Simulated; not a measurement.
Stretching the C1–H3 bond in CH2O (SMILES C=O) (multiplicity 1 held, fragments rigid). Energies count from the point at 1.108 Å.
Geometry at that point (charge 0, multiplicity 1):
```xyz
4

C     -0.517     0.098     0.000
O      0.661    -0.126    -0.001
H     -1.269    -0.714     0.001
H     -0.919     1.130     0.001
```

Restricted levels (R-, RO-) in cc, def2 and unpolarised 6-31G sets keep to the state of the molecule at rest. Unrestricted levels (U-) break spin symmetry where that is lower. Active spaces are followed from a long bond inwards. Levels need not reach the same state.

Cores are frozen in the correlated methods.

The values were computed with an electronic-structure code (Gaussian orbitals). Each number belongs to the level named beside it.

Energies in kJ/mol.

```csv
R (Å),U-CCSD/cc-pVDZ,R-CCSDT/cc-pVDZ,"CASSCF(2,2)/cc-pVDZ","FIC-MRCISD+Q on CASSCF(2,2)/cc-pVDZ"
0.886,130,132,132,131
0.997,28,29,29,28
1.108,0,0,0,0
1.218,12,11,11,11
1.329,43,41,41,42
1.495,106,100,101,102
1.661,170,160,162,162
1.938,269,244,248,246
2.215,334,302,306,305
2.547,365,344,345,345
2.990,375,370,366,368
3.544,378,379,373,377
```

Doubts at one or more of the structures used: a spin-contaminated determinant (U-CCSD/cc-pVDZ); T1 above 0.05 (U-CCSD/cc-pVDZ, R-CCSDT/cc-pVDZ); the program's own flag: large difference (U-CCSD/cc-pVDZ); a restricted determinant that unrestricted orbitals would lower (R-CCSDT/cc-pVDZ); other coupled-cluster roots lie near (R-CCSDT/cc-pVDZ).

The program is an electronic-structure code.
